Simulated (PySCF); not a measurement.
Dipole moment and polarisability of `C[C@@H](F)[C@@H](C)F`

C4H8F2.
Geometry (PBE0-D3(BJ)/def2-SVP, Å), atoms numbered from 1 in this order:
```
atom  x, y, z in Å
C1     1.912   -0.061    0.152
C2     0.474    0.352    0.348
F3     0.343    1.687    0.012
C4    -0.505   -0.473   -0.470
C5    -1.905    0.091   -0.480
F6    -0.052   -0.563   -1.772
H7     2.180    0.028   -0.910
H8     2.576    0.581    0.747
H9     2.062   -1.105    0.464
H10    0.181    0.254    1.410
H11   -0.500   -1.497   -0.052
H12   -2.321    0.119    0.538
H13   -1.887    1.114   -0.880
H14   -2.557   -0.530   -1.109
```

Level: CAM-B3LYP/def2-SVPD (PySCF), static field, nuclei fixed, core orbitals frozen in the response. The polarisability tensor in these axes (au):

```
x   57.89 -0.24  1.60
y   -0.24 49.24  0.26
z    1.60  0.26 49.34
```

Q: Give the principal values, the mean and the anisotropy Δα = √{½[(α1 − α2)² + (α2 − α3)² + (α1 − α3)²]}.

A: Principal values 48.83, 49.45 and 58.18 au; mean 52.15 au = 7.73 Å³ = 8.60 × 10⁻⁴⁰ C²·m²/J; Δα = 9.06 au (17 % of the mean).

Q: What is the dipole moment, and where does it point?

A: (-0.40, -1.56, 2.04) D, 2.60 D in size, pointing from the negative to the positive side. Measured along this direction, the outermost atoms are H7, H13, F3 and F6 at the negative end and H11 and H10 at the positive end.

Q: Rayleigh depolarisation ratio (linearly polarised light, static tensor)?

A: ρ = 3Δα²/(45ᾱ² + 4Δα²) = 246.1/(122404 + 328.1) = 0.00201.

Q: Molar refractivity from α?

A: Lorentz–Lorenz: R = (4π/3)N_A α = 2.5225 cm³/(mol·Å³) × 7.73 Å³ = 19.5 cm³/mol, in the limit of long wavelengths.

Q: What are the principal values of the traceless quadrupole moment, Θ = ½Σq(3rr − r²1), about the centre of nuclear charge?

A: -5.33, 0.63, 4.70 D·Å. The values depend on the origin, since the dipole doesn't vanish. The electronic extent ⟨r²⟩ about the same centre is 599 bohr², a root-mean-square distance of 1.83 Å for the 50 electrons.

The structure is a single PBE0-D3(BJ)/def2-SVP conformer in the gas phase; no vibrational or solvent corrections.

Run time: the TDDFT CAM-B3LYP/def2-SVPD run behind this (14 atoms in its input) took 1.8 min of wall time on one thread of Arm Neoverse V1, with a peak memory of 1 GiB. The host was shared with other jobs.
